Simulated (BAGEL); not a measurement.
# SiH4S (SMILES [H][Si]([H])([H])S) at HF/6-31G(d) (density fitting with qzvpp-jkfit, spherical functions)

What is the vertical electron affinity of SiH4S at HF/6-31G* (density fitting with qzvpp-jkfit, spherical functions)? 

Program for the calculation: BAGEL 1.2.2.

### 1 The system as given

SiH4S: 6 atoms, total charge 0, spin state singlet. SMILES: `[H][Si]([H])([H])S`. Geometry: relaxed at GFN2-xTB.

Bond lengths: Si1–S2 2.147 Å, S2–H3 1.325 Å, Si1–H4 1.452 Å, Si1–H5 1.457 Å, Si1–H6 1.458 Å. Angles: Si1–S2–H3 97.0°, S2–Si1–H4 103.2°, S2–Si1–H5 107.7°, S2–Si1–H6 107.7°, H4–Si1–H5 113.2°, H4–Si1–H6 113.1°, H5–Si1–H6 111.3°.

### 2 The energy at HF/6-31G(d) (density fitting with qzvpp-jkfit, spherical functions)

hf.json

```json
{ "bagel" : [

{
  "title" : "molecule",
  "basis" : "6-31gs.json",
  "df_basis" : "qzvpp-jkfit",
  "angstrom" : true,
  "geometry" : [
    { "atom" : "Si", "xyz" : [       0.201210,      -0.014540,      -0.544580 ] },
    { "atom" : "S", "xyz" : [       0.253720,       0.019820,       1.601470 ] },
    { "atom" : "H", "xyz" : [      -1.056810,       0.059910,       1.795240 ] },
    { "atom" : "H", "xyz" : [       1.606010,      -0.020690,      -0.909950 ] },
    { "atom" : "H", "xyz" : [      -0.503230,       1.180600,      -0.990160 ] },
    { "atom" : "H", "xyz" : [      -0.500900,      -1.225100,      -0.952020 ] }
  ]
},

{ "title" : "hf" },

{ "title" : "print", "file" : "orbitals.molden", "orbitals" : true }

]}
```

The basis set 6-31G* is read from a file made from the Basis Set Exchange's data (not shown).

Started as:

```bash
$ BAGEL_NUM_THREADS=1 BAGEL hf.json > hf.out
```

Standard output:

```text
* using 1 threads per process

  ===============================================================
  ===============================================================

  *** Geometry ***

  { "atom" : "Si", "xyz" : [      0.380232,     -0.027477,     -1.029107 ] },
  { "atom" : "S", "xyz" : [      0.479461,      0.037454,      3.026340 ] },
  { "atom" : "H", "xyz" : [     -1.997081,      0.113213,      3.392512 ] },
  { "atom" : "H", "xyz" : [      3.034919,     -0.039098,     -1.719556 ] },
  { "atom" : "H", "xyz" : [     -0.950967,      2.231011,     -1.871131 ] },
  { "atom" : "H", "xyz" : [     -0.946564,     -2.315103,     -1.799057 ] },

  Number of auxiliary basis functions:      328

  Since a DF basis is specified, we compute 2- and 3-index integrals:
    o Being stored without compression. Storage requirement is 0.005 GB

  Number of basis functions:       44
  Number of electrons      :       34

    * METHOD: MOLECULE                             0.14

  *** RHF ***

  === Nuclear Repulsion ===
    89.5275041024

      * DIIS with orbital gradients will be used.

  === RHF iteration (6-31gs.json) ===
      0       -688.72440421          0.01234902           0.02
      1       -688.76282153          0.00354185           0.02
      2       -688.76620254          0.00111161           0.02
      3       -688.76660016          0.00015662           0.02
      4       -688.76660984          0.00003679           0.02
      5       -688.76661051          0.00000838           0.02
      6       -688.76661055          0.00000182           0.02
      7       -688.76661055          0.00000036           0.02
      8       -688.76661055          0.00000013           0.02
      9       -688.76661055          0.00000003           0.02
     10       -688.76661055          0.00000001           0.02
     11       -688.76661055          0.00000000           0.02
    * SCF iteration converged.

    * Permanent dipole moment:
           (    0.395808,    -0.001397,     0.675409) a.u.

    * METHOD: HF                                   0.35

    * METHOD: PRINT                                0.01

  ===============================================================
```

Run time: 0.66 s. Hardware: 1 thread of Arm Neoverse N1, shared host; peak memory 0.084 GiB.

### 3 The doublet anion at the same level

job.json

```json
{ "bagel" : [

{
  "title" : "molecule",
  "basis" : "6-31gs.json",
  "df_basis" : "qzvpp-jkfit",
  "angstrom" : true,
  "geometry" : [
    { "atom" : "Si", "xyz" : [    0.201210,   -0.014540,   -0.544580 ] },
    { "atom" : "S", "xyz" : [    0.253720,    0.019820,    1.601470 ] },
    { "atom" : "H", "xyz" : [   -1.056810,    0.059910,    1.795240 ] },
    { "atom" : "H", "xyz" : [    1.606010,   -0.020690,   -0.909950 ] },
    { "atom" : "H", "xyz" : [   -0.503230,    1.180600,   -0.990160 ] },
    { "atom" : "H", "xyz" : [   -0.500900,   -1.225100,   -0.952020 ] }
  ]
},
{
  "title" : "uhf",
  "charge" : -1,
  "nopen" : 1
},
{
  "title" : "print",
  "file" : "orbitals.molden",
  "orbitals" : true
}

]}
```

The basis set 6-31G* is read from a file made from the Basis Set Exchange's data (not shown).

Started as:

```bash
$ BAGEL_NUM_THREADS=1 BAGEL job.json > job.out
```

Standard output:

```text
* using 1 threads per process

  ===============================================================
  ===============================================================

  *** Geometry ***

  { "atom" : "Si", "xyz" : [      0.380232,     -0.027477,     -1.029107 ] },
  { "atom" : "S", "xyz" : [      0.479461,      0.037454,      3.026340 ] },
  { "atom" : "H", "xyz" : [     -1.997081,      0.113213,      3.392512 ] },
  { "atom" : "H", "xyz" : [      3.034919,     -0.039098,     -1.719556 ] },
  { "atom" : "H", "xyz" : [     -0.950967,      2.231011,     -1.871131 ] },
  { "atom" : "H", "xyz" : [     -0.946564,     -2.315103,     -1.799057 ] },

  Number of auxiliary basis functions:      328

  Since a DF basis is specified, we compute 2- and 3-index integrals:
    o Being stored without compression. Storage requirement is 0.005 GB

  Number of basis functions:       44
  Number of electrons      :       34

    * METHOD: MOLECULE                             0.14

  *** Open-shell HF ***

  === Nuclear Repulsion ===
    89.5275041024

      * DIIS with orbital gradients will be used.

  === UHF iteration (6-31gs.json) ===
      0       -688.61575269          0.02221501           0.04
      1       -688.65618395          0.00714824           0.04
      2       -688.66168153          0.00230066           0.04
      3       -688.66282798          0.00109551           0.04
      4       -688.66326661          0.00033366           0.04
      5       -688.66341042          0.00012874           0.04
      6       -688.66343597          0.00004207           0.04
      7       -688.66343959          0.00002240           0.04
      8       -688.66344114          0.00000864           0.04
      9       -688.66344150          0.00000337           0.04
     10       -688.66344154          0.00000165           0.04
     11       -688.66344155          0.00000090           0.04
     12       -688.66344155          0.00000037           0.04
     13       -688.66344155          0.00000019           0.04
     14       -688.66344155          0.00000010           0.04
     15       -688.66344155          0.00000004           0.04
     16       -688.66344155          0.00000002           0.04
     17       -688.66344155          0.00000001           0.04
    * SCF iteration converged.

    * S^2 (UHF) is 0.7569

    * Permanent dipole moment:
           (    0.315004,    -0.034589,    -1.407022) a.u.

    * METHOD: UHF                                  0.84

    * METHOD: PRINT                                0.01

  ===============================================================
```

Run time: 1.1 s. Hardware: 1 thread of Arm Neoverse N1, shared host; peak memory 0.084 GiB.

### 4 What came out

At HF/6-31G* (density fitting with qzvpp-jkfit, spherical functions):

| quantity | value |
| --- | --- |
| singlet SiH4S: total energy | -688.76661 Eh |
| singlet SiH4S: dipole moment | 1.99 D |
| singlet SiH4S: HOMO energy | -10.10 eV |
| singlet SiH4S: LUMO energy | 3.18 eV |
| singlet SiH4S: HOMO–LUMO gap | 13.29 eV |
| doublet anion: total energy | -688.66344 Eh |
| doublet anion: ⟨S²⟩ | 0.757 |
| vertical electron affinity (to the doublet anion) | -2.807 eV |

**Reading.** The anion lies 2.81 eV (65 kcal/mol) above the neutral: the electron isn't bound at this level, and such a value depends on the basis. Without diffuse functions anions come out too high. Hartree–Fock misses the correlation that binds many anions.
